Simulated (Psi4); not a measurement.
C$_{2}$H$_{5}$O, charge +3, singlet, at a GFN2-xTB geometry of the parent state (a state made from the parent by changing its charge).

The Psi4 input:
```
memory 2 GB

molecule {
3 1
  O     1.14315556    0.43499305    0.08763142
  C    -0.10041568    0.44000976   -0.02063808
  H    -0.53312652    1.44435243   -0.08544126
  C    -0.97291977   -0.70021140   -0.06565198
  H    -0.46402709   -1.66109709    0.00459960
  H    -1.73142679   -0.61209168    0.72326112
  H    -1.58356952   -0.65810401   -0.97714292
  H     1.60691810   -0.43179419    0.15141248
}

set basis 6-31g**

energy('scf')
print_variables()
```

What does this run give for the total energy, nuclear repulsion energy, number of basis functions?


total energy: -151.3839 Eh
nuclear repulsion energy: 77.5976 Eh
number of basis functions: 70
